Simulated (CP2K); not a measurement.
# PM6 run of AlSiH5 (SMILES [AlH2][SiH3]), part 2 of 2

CP2K 2026.2. Earlier steps stand in the parts before.

## (3) The distorted shape

Input file molecule.xyz:

```xyz
7

Al    -0.351047    -1.350731     0.126230
Si     0.261492     0.963508    -0.135240
H      0.581316    -2.560733     0.506544
H     -1.766484    -1.956726    -0.290111
H      0.190983     1.542187    -1.387971
H     -0.517145     1.904630     0.886995
H      1.666431     1.312915     0.331574
```

Input file run.py:

```python
import numpy as np
from ase.io import read
from ase.calculators.cp2k import CP2K

atoms = read("molecule.xyz")
atoms.set_cell([19.4, 20.5, 18.3])
atoms.center()
inp = """
&FORCE_EVAL
 METHOD Quickstep
 &DFT
  &QS
   METHOD PM6
   EPS_DEFAULT 1.0E-10
   &SE
    &COULOMB
     CUTOFF [angstrom] 50
     RC_RANGE [angstrom] 0
    &END COULOMB
    &EXCHANGE
     CUTOFF [angstrom] 50
     RC_RANGE [angstrom] 0
    &END EXCHANGE
   &END SE
  &END QS
  &POISSON
   PERIODIC NONE
   POISSON_SOLVER ANALYTIC
  &END POISSON
  # SCF settings
  &SCF
   SCF_GUESS ATOMIC
   EPS_SCF 1.0E-06
   MAX_SCF 30
   &OT
    MINIMIZER DIIS
    PRECONDITIONER FULL_SINGLE_INVERSE
   &END OT
   &OUTER_SCF
    EPS_SCF 1.0E-06
    MAX_SCF 5
   &END OUTER_SCF
  &END SCF
  # extra output
  &PRINT
   &MOMENTS
    PERIODIC F
    REFERENCE COM
    MAX_MOMENT 1
   &END MOMENTS
   &MO_CUBES
    NLUMO 5
    NHOMO -1
    WRITE_CUBE F
   &END MO_CUBES
   &HIRSHFELD OFF
   &END HIRSHFELD
  &END PRINT
 &END DFT
 &SUBSYS
 &END SUBSYS
&END FORCE_EVAL
"""
calc = CP2K(command="cp2k.psmp -s", label="molecule", inp=inp, basis_set=None, basis_set_file=None, potential_file=None, pseudo_potential=None, xc=None, cutoff=None, max_scf=None, charge=None, uks=False,
            force_eval_method=None, print_level="LOW", poisson_solver=None, stress_tensor=False)
atoms.calc = calc
e = atoms.get_potential_energy()
f = atoms.get_forces()
print(f"energy = {e:.6f} eV")
print("forces (eV/angstrom):")
for s, v in zip(atoms.get_chemical_symbols(), f):
    print(f"{s:2s} {v[0]:10.5f} {v[1]:10.5f} {v[2]:10.5f}")
```

The run is started by

```sh
$ OMP_NUM_THREADS=1 python run.py
```

Standard output:

```text
energy = -191.610398 eV
forces (eV/angstrom):
Al    0.83694    4.24859   -1.07677
Si   -0.89455   -3.41500    3.63878
H     0.31002    0.13472    0.22326
H     0.10513    0.40428    0.12827
H    -0.44792    0.31462   -1.95204
H     0.17025   -1.05721   -0.84349
H    -0.07986   -0.63000   -0.11803
```

molecule.out:

```text
CP2K| version string:                                       CP2K version 2026.2
 CP2K| Input file name                                              molecule.inp

 GLOBAL| Basis set file name                                           BASIS_SET
 GLOBAL| Potential file name                                           POTENTIAL
 GLOBAL| Coordinate file name                                      __STD_INPUT__
 GLOBAL| Method name                                                        CP2K
 GLOBAL| Project name                                                   molecule
 GLOBAL| Run type                                                   ENERGY_FORCE
 GLOBAL| FFT library                                                       FFTW3
 GLOBAL| Diagonalization library                                       ScaLAPACK
 GLOBAL| Global print level                                                  LOW
 GLOBAL| Total number of message passing processes                             1
 GLOBAL| Number of threads for this process                                    1
 GLOBAL| CPU model name                                                  UNKNOWN

 GENERATE|  Preliminary Number of Bonds generated:                             0
 GENERATE|  Achieved consistency in connectivity generation.

 *** WARNING in qs_kind_types.F:2264 :: Information provided in the input ***
 *** file regarding BASIS for KIND <Al> will be ignored!                  ***

 *** WARNING in qs_kind_types.F:2264 :: Information provided in the input ***
 *** file regarding BASIS for KIND <Si> will be ignored!                  ***

 *** WARNING in qs_kind_types.F:2264 :: Information provided in the input ***
 *** file regarding BASIS for KIND <H> will be ignored!                   ***

                                   2008 - 2015

 SEMIEMPIRICAL|                             Coulomb Integral cutoff/taper values
 SEMIEMPIRICAL| Cutoff [a.u.]                                             94.486
 SEMIEMPIRICAL| Taper  [a.u.]                                             94.486
 SEMIEMPIRICAL| Range  [a.u.]                                              0.000

 SEMIEMPIRICAL|                            Exchange Integral cutoff/taper values
 SEMIEMPIRICAL| Cutoff [a.u.]                                             94.486
 SEMIEMPIRICAL| Taper  [a.u.]                                             94.486
 SEMIEMPIRICAL| Range  [a.u.]                                              0.000

 TOTAL NUMBERS AND MAXIMUM NUMBERS

  Total number of            - Atomic kinds:                                   3
                             - Atoms:                                          7
                             - Shell sets:                                    11
                             - Shells:                                        11
                             - Primitive Cartesian functions:                 66
                             - Cartesian basis functions:                     25
                             - Spherical basis functions:                     23

  Maximum angular momentum of the orbital basis functions:                     2

 SCF PARAMETERS         Density guess:                                    ATOMIC
                        --------------------------------------------------------
                        max_scf:                                              30
                        max_scf_history:                                       0
                        max_diis:                                              4
                        --------------------------------------------------------
                        eps_scf:                                        1.00E-06
                        eps_scf_history:                                0.00E+00
                        eps_diis:                                       0.00E+00
                        eps_eigval:                                     1.00E-05
                        --------------------------------------------------------
                        level_shift [a.u.]:                             0.000000
                        --------------------------------------------------------
                        Outer loop SCF in use
                        No variables optimised in outer loop
                        eps_scf                                         1.00E-06
                        max_scf                                                5
                        No outer loop optimization
                        step_size                                       5.00E-01

 Extrapolation method: initial_guess

 Number of electrons:                                                         12
 Number of occupied orbitals:                                                  6
 Number of molecular orbitals:                                                 6

 Number of orbital functions:                                                 23
 Number of independent orbital functions:                                     23

 SCF WAVEFUNCTION OPTIMIZATION

  ----------------------------------- OT ---------------------------------------
  Minimizer      : DIIS                : direct inversion
                                         in the iterative subspace
                                         using   7 DIIS vectors
                                         safer DIIS on
  Preconditioner : FULL_SINGLE_INVERSE : inversion of
                                         H + eS - 2*(Sc)(c^T*H*c+const)(Sc)^T
  Precond_solver : DEFAULT
  stepsize       :    0.08000000                  energy_gap     :    0.08000000
  eps_taylor     :   0.10000E-15                  max_taylor     :             4
  ----------------------------------- OT ---------------------------------------

  Step     Update method      Time    Convergence         Total energy    Change
  ------------------------------------------------------------------------------
     1 OT DIIS     0.80E-01    0.0     0.29272812        -4.5490042482 -4.55E+00
     2 OT DIIS     0.80E-01    0.0     0.24571199        -5.3415678555 -7.93E-01
     3 OT DIIS     0.80E-01    0.0     0.24413396        -5.8845646910 -5.43E-01
     4 OT DIIS     0.80E-01    0.0     0.19755201        -6.3412407605 -4.57E-01
     5 OT DIIS     0.80E-01    0.0     0.19921920        -6.5562417887 -2.15E-01
     6 OT DIIS     0.80E-01    0.0     0.13780745        -6.8584843549 -3.02E-01
     7 OT DIIS     0.80E-01    0.0     0.18587809        -6.8702049585 -1.17E-02
     8 OT DIIS     0.80E-01    0.0     0.09807414        -6.9436129519 -7.34E-02
     9 OT DIIS     0.80E-01    0.0     0.12560410        -6.9512106912 -7.60E-03
    10 OT DIIS     0.80E-01    0.0     0.03176084        -7.0304482618 -7.92E-02
    11 OT DIIS     0.80E-01    0.0     0.01445149        -7.0351915356 -4.74E-03
    12 OT DIIS     0.80E-01    0.0     0.00814089        -7.0385896668 -3.40E-03
    13 OT DIIS     0.80E-01    0.0     0.00512926        -7.0398756734 -1.29E-03
    14 OT DIIS     0.80E-01    0.0     0.00354976        -7.0405237295 -6.48E-04
    15 OT DIIS     0.80E-01    0.0     0.00258057        -7.0408926435 -3.69E-04
    16 OT DIIS     0.80E-01    0.0     0.00204202        -7.0410841818 -1.92E-04
    17 OT DIIS     0.80E-01    0.0     0.00154375        -7.0412709433 -1.87E-04
    18 OT DIIS     0.80E-01    0.0     0.00112131        -7.0414022259 -1.31E-04
    19 OT DIIS     0.80E-01    0.0     0.00087243        -7.0414657201 -6.35E-05
    20 OT DIIS     0.80E-01    0.0     0.00066438        -7.0415050397 -3.93E-05
    21 OT DIIS     0.80E-01    0.0     0.00051786        -7.0415259397 -2.09E-05
    22 OT DIIS     0.80E-01    0.0     0.00035158        -7.0415417280 -1.58E-05
    23 OT DIIS     0.80E-01    0.0     0.00026555        -7.0415467523 -5.02E-06
    24 OT DIIS     0.80E-01    0.0     0.00018914        -7.0415496915 -2.94E-06
    25 OT DIIS     0.80E-01    0.0     0.00014342        -7.0415509251 -1.23E-06
    26 OT DIIS     0.80E-01    0.0     0.00011408        -7.0415515389 -6.14E-07
    27 OT DIIS     0.80E-01    0.0     0.00009766        -7.0415518508 -3.12E-07
    28 OT DIIS     0.80E-01    0.0     0.00007476        -7.0415522331 -3.82E-07
    29 OT DIIS     0.80E-01    0.0     0.00006228        -7.0415524120 -1.79E-07
    30 OT DIIS     0.80E-01    0.0     0.00004968        -7.0415525622 -1.50E-07

  Leaving inner SCF loop after reaching    30 steps.

  Core-core repulsion energy [eV]:                            286.83807552737375
  Core Hamiltonian energy [eV]:                              -268.05251311938855
  Two-electron integral energy [eV]:                         -420.79190424764312
  Electronic energy [eV]:                                    -478.44846524321014

  Total energy [eV]:                                         -191.61038971583633

  Atomic reference energy [eV]:                               192.16911165935494
  Heat of formation [kcal/mol]:                                12.88443512407355

  outer SCF iter =    1 RMS gradient =   0.50E-04 energy =         -7.0415525622

  ----------------------------------- OT ---------------------------------------
  Minimizer      : DIIS                : direct inversion
                                         in the iterative subspace
                                         using   7 DIIS vectors
                                         safer DIIS on
  Preconditioner : FULL_SINGLE_INVERSE : inversion of
                                         H + eS - 2*(Sc)(c^T*H*c+const)(Sc)^T
  Precond_solver : DEFAULT
  stepsize       :    0.08000000                  energy_gap     :    0.08000000
  eps_taylor     :   0.10000E-15                  max_taylor     :             4
  ----------------------------------- OT ---------------------------------------

  Step     Update method      Time    Convergence         Total energy    Change
  ------------------------------------------------------------------------------
     1 OT DIIS     0.80E-01    0.0     0.00007414        -7.0415526497 -8.75E-08
     2 OT DIIS     0.80E-01    0.0     0.00006191        -7.0415527053 -5.56E-08
     3 OT DIIS     0.80E-01    0.0     0.00001862        -7.0415528354 -1.30E-07
     4 OT DIIS     0.80E-01    0.0     0.00000696        -7.0415528482 -1.28E-08
     5 OT DIIS     0.80E-01    0.0     0.00000218        -7.0415528501 -1.97E-09
     6 OT DIIS     0.80E-01    0.0     0.00000075        -7.0415528503 -1.82E-10

  *** SCF run converged in     6 steps ***

  Core-core repulsion energy [eV]:                            286.83807552737375
  Core Hamiltonian energy [eV]:                              -268.04887650919216
  Two-electron integral energy [eV]:                         -420.79919314933829
  Electronic energy [eV]:                                    -478.44847308386136

  Total energy [eV]:                                         -191.61039755648753

  Atomic reference energy [eV]:                               192.16911165935494
  Heat of formation [kcal/mol]:                                12.88425431434750

  outer SCF iter =    2 RMS gradient =   0.75E-06 energy =         -7.0415528503
  outer SCF loop converged in   2 iterations or   36 steps

 SE_DIPOLE| Dipole type                                             non-periodic
 SE_DIPOLE| Moment [a.u.]           0.04275926      -0.04749588       0.00503898
 SE_DIPOLE| Moment [Debye]          0.10868318      -0.12072247       0.01280782
 SE_DIPOLE| Derivative [a.u.]       0.00000000       0.00000000       0.00000000

 *** WARNING in qs_scf_post_se.F:140 :: Printing of MO cube files not ***
 *** implemented for Semi-Empirical method.                           ***

 ENERGY| Total FORCE_EVAL ( QS ) energy [hartree]             -7.041552850340226

 -------------------------------------------------------------------------------
 -                                                                             -
 -                                T I M I N G                                  -
 -                                                                             -
 -------------------------------------------------------------------------------
 SUBROUTINE                       CALLS  ASD         SELF TIME        TOTAL TIME
                                MAXIMUM       AVERAGE  MAXIMUM  AVERAGE  MAXIMUM
 CP2K                                 1  1.0    0.032    0.032    0.351    0.351
 qs_forces                            1  2.0    0.000    0.000    0.307    0.307
 qs_energies                          1  3.0    0.000    0.000    0.305    0.305
 scf_env_do_scf                       1  4.0    0.000    0.000    0.301    0.301
 scf_env_do_scf_inner_loop           36  5.0    0.002    0.002    0.289    0.289
 qs_scf_new_mos                      36  6.0    0.000    0.000    0.260    0.260
 qs_scf_loop_do_ot                   36  7.0    0.000    0.000    0.260    0.260
 ot_scf_mini                         36  8.0    0.000    0.000    0.247    0.247
 dbcsr_multiply_generic             715 11.1    0.015    0.015    0.231    0.231
 ot_mini                             36  9.0    0.000    0.000    0.169    0.169
 qs_ot_get_derivative                36 10.0    0.000    0.000    0.142    0.142
 qs_ot_get_derivative_diag           29 11.0    0.000    0.000    0.099    0.099
 make_m2s                          1430 12.1    0.007    0.007    0.091    0.091
 multiply_cannon                    715 12.1    0.043    0.043    0.070    0.070
 qs_ot_get_p                         38  8.9    0.000    0.000    0.054    0.054
 -------------------------------------------------------------------------------

 -------------------------------------------------------------------------------
```

Wall time 1.1 s (1 thread of Arm Neoverse V1, shared host).

## (4) Results

What follows sums up all 2 parts.

Level: PM6.

| quantity | value |
| --- | --- |
| first shape: total energy | -7.04856 Eh |
| first shape: dipole moment | 0.13 D |
| first shape: heat of formation | 8.5 kcal/mol |
| distorted shape: total energy | -7.04155 Eh |
| distorted shape: dipole moment | 0.16 D |
| distorted shape: heat of formation | 12.9 kcal/mol |
| energy change with the atoms displaced | 0.191 eV |

What this shows: With the atoms displaced the energy rises by 0.19 eV (18.4 kJ/mol). The first shape isn't relaxed at this level, so the change isn't measured from a minimum.
